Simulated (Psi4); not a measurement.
# B2PLYP/aug-cc-pVDZ (density fitting for correlation) run of C2H5F (SMILES CCF), part 2 of 2

Psi4 1.11. The steps go on from the part before.

## 3. The distorted shape at the same level

c2h5f.xyz reads:

```xyz
8
C2H5F
C     -0.656833     0.351117     0.183265
C      0.153267    -0.814883     0.678365
F      1.438167    -0.402183     0.994365
H     -1.669033     0.021617    -0.064735
H      0.018600     0.998500    -1.160400
H     -0.725433     1.127217     0.947665
H      0.238867    -1.597283    -0.081935
H     -0.281433    -1.251783     1.582665
```

run.py reads:

```python
import psi4

psi4.set_memory('1600 MB')
psi4.set_num_threads(1)
psi4.set_output_file('run.log', False)

with open('c2h5f.xyz') as f:
    atoms = ''.join(f.readlines()[2:])
m = psi4.geometry('0 1\n' + atoms + 'symmetry c1\nno_reorient\nno_com')

psi4.set_options({
    'basis': 'aug-cc-pVDZ',
    'reference': 'rks',
    'puream': True,
    'e_convergence': 1e-09,
    'd_convergence': 1e-08,
    'scf_type': 'pk',
    'dft_radial_points': 99,
    'dft_spherical_points': 590,
    'num_frozen_docc': 3,
})

E = psi4.energy('b2plyp', molecule=m)
print('E =', round(E, 9))
```

Started as:

```sh
python run.py
```

run.log:

```text
h
    h
    h

    -----------------------------------------------------------------------

    Memory:     1.5 GiB
    Threads:    1
                ecpint, einsums, f̶o̶r̶t̶e̶, gauxc, gcp, g̶d̶m̶a̶, geometric, g̶p̶u̶_̶d̶f̶c̶c̶,
                i̶n̶t̶e̶g̶r̶a̶t̶o̶r̶x̶x̶, i̶p̶i̶, libefp, m̶d̶i̶, m̶p̶2̶d̶, m̶r̶c̶c̶, ooo,
                o̶p̶e̶n̶f̶e̶r̶m̶i̶o̶n̶p̶s̶i̶4̶, pcmsolver, p̶s̶i̶4̶f̶o̶c̶k̶c̶i̶, p̶s̶i̶x̶a̶s̶,
                p̶y̶e̶i̶n̶s̶u̶m̶s̶, r̶e̶s̶p̶, s̶i̶m̶i̶n̶t̶, s̶n̶s̶m̶p̶2̶,
                v̶2̶r̶d̶m̶_̶c̶a̶s̶s̶c̶f̶

   => Loading Basis Set <=

    Name: AUG-CC-PVDZ
    Role: ORBITAL
    Keyword: BASIS

         ---------------------------------------------------------
                                   SCF
                              RKS Reference
                        1 Threads,   1525 MiB Core
         ---------------------------------------------------------

  ==> Geometry <==

    Molecular point group: c1
    Full point group: C1

    Geometry (in Angstrom), charge = 0, multiplicity = 1:

       Center              X                  Y                   Z               Mass
    ------------   -----------------  -----------------  -----------------  -----------------
         C           -0.656833000000     0.351117000000     0.183265000000    12.000000000000
         C            0.153267000000    -0.814883000000     0.678365000000    12.000000000000
         F            1.438167000000    -0.402183000000     0.994365000000    18.998403162730
         H           -1.669033000000     0.021617000000    -0.064735000000     1.007825032230
         H            0.018600000000     0.998500000000    -1.160400000000     1.007825032230
         H           -0.725433000000     1.127217000000     0.947665000000     1.007825032230
         H            0.238867000000    -1.597283000000    -0.081935000000     1.007825032230
         H           -0.281433000000    -1.251783000000     1.582665000000     1.007825032230

  Running in c1 symmetry.

  Rotational constants: A =      0.78060  B =      0.20376  C =      0.18929 [cm^-1]
  Rotational constants: A =  23401.84692  B =   6108.48662  C =   5674.66260 [MHz]
  Nuclear repulsion =   77.849467928533969

  Charge       = 0
  Multiplicity = 1
  Electrons    = 26
  Nalpha       = 13
  Nbeta        = 13

  ==> Algorithm <==

  SCF Algorithm Type is PK.
  DIIS enabled.
  MOM disabled.
  Fractional occupation disabled.
  Guess Type is SAD.
  Energy threshold   = 1.00e-09
  Density threshold  = 1.00e-08
  Integral threshold = 1.00e-12

  ==> Primary Basis <==

  Basis Set: AUG-CC-PVDZ
    Blend: AUG-CC-PVDZ
    Number of shells: 52
    Number of basis functions: 114
    Number of Cartesian functions: 120
    Spherical Harmonics?: true
    Max angular momentum: 2

  ==> DFT Potential <==

   => LibXC <=

    Version 7.1.2

   => Composite Functional: B2PLYP <=

    B2PLYP Double Hybrid Exchange-Correlation Functional

    Deriv               =              1
    GGA                 =           TRUE
    Meta                =          FALSE

    Exchange Hybrid     =           TRUE
    MP2 Hybrid          =           TRUE

   => Exchange Functionals <=

    0.4700     XC_GGA_X_B88

   => Exact (HF) Exchange <=

    0.5300               HF

   => Correlation Functionals <=

    0.7300     XC_GGA_C_LYP

   => MP2 Correlation <=

    0.2700       MP2

   => LibXC Density Thresholds  <==

    XC_GGA_C_LYP:  1.00E-14
    XC_GGA_X_B88:  1.00E-15

   => Molecular Quadrature <=

    Radial Scheme          =       TREUTLER
    Pruning Scheme         =           NONE
    Nuclear Scheme         =       TREUTLER

    Blocking Scheme        =         OCTREE
    BS radius alpha        =              1
    Pruning alpha          =              1
    Radial Points          =             99
    Spherical Points       =            590
    Total Points           =         448148
    Total Blocks           =           3202
    Max Points             =            256
    Max Functions          =            114
    Weights Tolerance      =       1.00E-15

  ==> Integral Setup <==

  Using in-core PK algorithm.
   Calculation information:
      Number of atoms:                   8
      Number of AO shells:              52
      Number of primitives:            110
      Number of atomic orbitals:       120
      Number of basis functions:       114

      Integral cutoff                 1.00e-12
      Number of threads:                 1

  Performing in-core PK
  Using 42974580 doubles for integral storage.
  We computed 949916 shell quartets total.
  Whereas there are 950131 unique shell quartets.

  ==> DiskJK: Disk-Based J/K Matrices <==

    J tasked:                  Yes
    K tasked:                  Yes
    wK tasked:                  No
    Memory [MiB]:             1029
    Schwarz Cutoff:          1E-12

  Cached 7.7% of DFT collocation blocks in 0.110 [GiB].

  Minimum eigenvalue in the overlap matrix is 1.6181974334E-04.
  Reciprocal condition number of the overlap matrix is 1.4812501772E-05.
    Using symmetric orthogonalization.

  ==> Pre-Iterations <==

  SCF Guess: Superposition of Atomic Densities via on-the-fly atomic UHF (no occupation information).

   -------------------------
    Irrep   Nso     Nmo
   -------------------------
     A        114     114
   -------------------------
    Total     114     114
   -------------------------

  ==> Iterations <==

                        Total Energy        Delta E     RMS |[F,P]|

   @RKS iter SAD:  -177.96702229270252   -1.77967e+02   0.00000e+00
   @RKS iter   1:  -178.47673182159210   -5.09710e-01   5.07797e-03 DIIS/ADIIS
   @RKS iter   2:  -178.50865047186753   -3.19187e-02   4.70817e-03 DIIS/ADIIS
   @RKS iter   3:  -178.67581795418195   -1.67167e-01   2.25315e-04 DIIS/ADIIS
   @RKS iter   4:  -178.67621313024617   -3.95176e-04   1.43832e-04 DIIS/ADIIS
   @RKS iter   5:  -178.67631615815171   -1.03028e-04   4.36842e-05 DIIS
   @RKS iter   6:  -178.67632505130408   -8.89315e-06   9.64118e-06 DIIS
   @RKS iter   7:  -178.67632562400698   -5.72703e-07   2.80134e-06 DIIS
   @RKS iter   8:  -178.67632567939501   -5.53880e-08   3.38838e-07 DIIS
   @RKS iter   9:  -178.67632568068296   -1.28796e-09   6.54003e-08 DIIS
   @RKS iter  10:  -178.67632568073319   -5.02212e-11   1.05113e-08 DIIS
   @RKS iter  11:  -178.67632568073569   -2.50111e-12   2.10785e-09 DIIS
  Energy and wave function converged.

  ==> Post-Iterations <==

   Electrons on quadrature grid:
      Ntotal   =   25.9999999367 ; deviation = -6.325e-08

    Orbital Energies [Eh]
    ---------------------

    Doubly Occupied:

       1A    -25.360730     2A    -10.711817     3A    -10.672909
       4A     -1.362116     5A     -0.881148     6A     -0.722750
       7A     -0.586796     8A     -0.582497     9A     -0.540881
      10A     -0.476238    11A     -0.436958    12A     -0.421104
      13A     -0.363222

    Virtual:

      14A      0.003903    15A      0.020846    16A      0.030352
      17A      0.039004    18A      0.054511    19A      0.073737
      20A      0.085449    21A      0.099490    22A      0.112222
      23A      0.115944    24A      0.125692    25A      0.134619
      26A      0.146991    27A      0.168135    28A      0.196269
      29A      0.204540    30A      0.228167    31A      0.244346
      32A      0.265675    33A      0.287734    34A      0.294838
      35A      0.311233    36A      0.331671    37A      0.338244
      38A      0.346684    39A      0.363697    40A      0.376400
      41A      0.403407    42A      0.416210    43A      0.426937
      44A      0.438521    45A      0.447230    46A      0.457709
      47A      0.461234    48A      0.499371    49A      0.522801
      50A      0.527786    51A      0.546501    52A      0.574417
      53A      0.580800    54A      0.595965    55A      0.619054
      56A      0.636058    57A      0.644466    58A      0.696750
      59A      0.698445    60A      0.723821    61A      0.755159
      62A      0.796545    63A      0.829084    64A      0.864265
      65A      0.944328    66A      0.962399    67A      1.051815
      68A      1.059729    69A      1.122776    70A      1.231766
      71A      1.243934    72A      1.303135    73A      1.348363
      74A      1.375662    75A      1.418240    76A      1.475678
      77A      1.491385    78A      1.508172    79A      1.578130
      80A      1.590180    81A      1.673041    82A      1.708606
      83A      1.737547    84A      1.762505    85A      1.789164
      86A      1.797437    87A      1.845158    88A      1.853430
      89A      1.897638    90A      1.936746    91A      1.980624
      92A      2.011048    93A      2.030078    94A      2.050545
      95A      2.087063    96A      2.160318    97A      2.225820
      98A      2.234269    99A      2.299429   100A      2.361959
     101A      2.402417   102A      2.510943   103A      2.552682
     104A      2.632649   105A      2.699624   106A      2.784334
     107A      2.803334   108A      2.874298   109A      3.410941
     110A      4.744260   111A      4.751431   112A      4.835897
     113A      4.854891   114A      4.868639

    Final Occupation by Irrep:
              A
    DOCC [    13 ]
    NA   [    13 ]
    NB   [    13 ]

  @RKS Final Energy:  -178.67632568073569

   => Energetics <=

    Nuclear Repulsion Energy =             77.8494679285339686
    One-Electron Energy =                -398.8828369360351189
    Two-Electron Energy =                 153.3873649802253567
    DFT Exchange-Correlation Energy =     -11.0303216534598718
    Empirical Dispersion Energy =           0.0000000000000000
    VV10 Nonlocal Energy =                  0.0000000000000000
    Total Energy =                       -178.6763256807356868

Computation Completed

Properties will be evaluated at   0.000000,   0.000000,   0.000000 [a0]

Properties computed using the SCF density matrix

 Multipole Moments:

 ------------------------------------------------------------------------------------
     Multipole            Electronic (a.u.)      Nuclear  (a.u.)        Total (a.u.)
 ------------------------------------------------------------------------------------

 L = 1.  Multiply by 2.5417464519 to convert [e a0] to [Debye]
 Dipole X            :        -14.9978482           14.1798907           -0.8179575
 Dipole Y            :         13.1362488          -13.4245672           -0.2883183
 Dipole Z            :        -28.9861490           28.9927924            0.0066433
 Magnitude           :                                                    0.8673096

 ------------------------------------------------------------------------------------

	total time  =         37 seconds =       0.62 minutes

   => Loading Basis Set <=

    Name: (AUG-CC-PVDZ AUX)
    Role: RIFIT
    Keyword: DF_BASIS_MP2

	 --------------------------------------------------------
	                          DF-MP2
	      2nd-Order Density-Fitted Moller-Plesset Theory
	              RMP2 Wavefunction,   1 Threads

	 --------------------------------------------------------

   => Auxiliary Basis Set <=

  Basis Set: (AUG-CC-PVDZ AUX)
    Blend: AUG-CC-PVDZ-RI
    Number of shells: 111
    Number of basis functions: 331
    Number of Cartesian functions: 383
    Spherical Harmonics?: true
    Max angular momentum: 3

	 --------------------------------------------------------
	                 NBF =   114, NAUX =   331
	 --------------------------------------------------------
	   CLASS    FOCC     OCC    AOCC    AVIR     VIR    FVIR
	   PAIRS       3      13      10     101     101       0
	 --------------------------------------------------------

	-----------------------------------------------------------
	 ==================> DF-MP2 Energies <====================
	-----------------------------------------------------------
	 Reference Energy          =    -178.6763256807356868 [Eh]
	 Singles Energy            =      -0.0000000000000000 [Eh]
	 Same-Spin Energy          =      -0.1495430413216997 [Eh]
	 Opposite-Spin Energy      =      -0.4754942522785739 [Eh]
	 Correlation Energy        =      -0.6250372936002736 [Eh]
	 Total Energy              =    -179.3013629743359729 [Eh]
	-----------------------------------------------------------
	 ================> DF-SCS-MP2 Energies <==================
	-----------------------------------------------------------
	 SCS Same-Spin Scale       =       0.3333333333333333 [-]
	 SCS Opposite-Spin Scale   =       1.2000000000000000 [-]
	 SCS Same-Spin Energy      =      -0.0498476804405665 [Eh]
	 SCS Opposite-Spin Energy  =      -0.5705931027342888 [Eh]
	 SCS Correlation Energy    =      -0.6204407831748553 [Eh]
	 SCS Total Energy          =    -179.2967664639105294 [Eh]
	-----------------------------------------------------------

    B2PLYP Energy Summary
    ---------------------
    DFT Reference Energy                  =  -178.6763256807356868
    Scaled MP2 Correlation                =    -0.1687600692720739
    @Final double-hybrid DFT total energy =  -178.8450857500077689

	total time  =          0 seconds =       0.00 minutes
```

On the terminal:

```text
E = -178.84508575
```

Wall time 39 s (1 thread of AMD EPYC 7R43 (Zen 3), shared host); peak memory 0.69 GiB.

## 4. Results

This closing draws on all 2 parts.

At B2PLYP/aug-cc-pVDZ (density fitting for correlation), 3 core orbitals frozen:

| quantity | value |
| --- | --- |
| first shape: total energy | -178.91896 Eh |
| first shape: HOMO energy (SCF part's orbitals) | -10.99 eV |
| first shape: LUMO energy (SCF part's orbitals) | 0.33 eV |
| first shape: HOMO–LUMO gap (SCF part's orbitals) | 11.32 eV |
| distorted shape: total energy | -178.84509 Eh |
| distorted shape: HOMO energy (SCF part's orbitals) | -9.88 eV |
| distorted shape: LUMO energy (SCF part's orbitals) | 0.11 eV |
| distorted shape: HOMO–LUMO gap (SCF part's orbitals) | 9.99 eV |
| energy change with the C1–H5 bond stretched from 1.092 to 1.637 Å | 2.010 eV |

What this shows: With the C1–H5 bond stretched from 1.092 to 1.637 Å the energy rises by 2.01 eV (46 kcal/mol). The first shape isn't relaxed at this level, so the change isn't measured from a minimum.
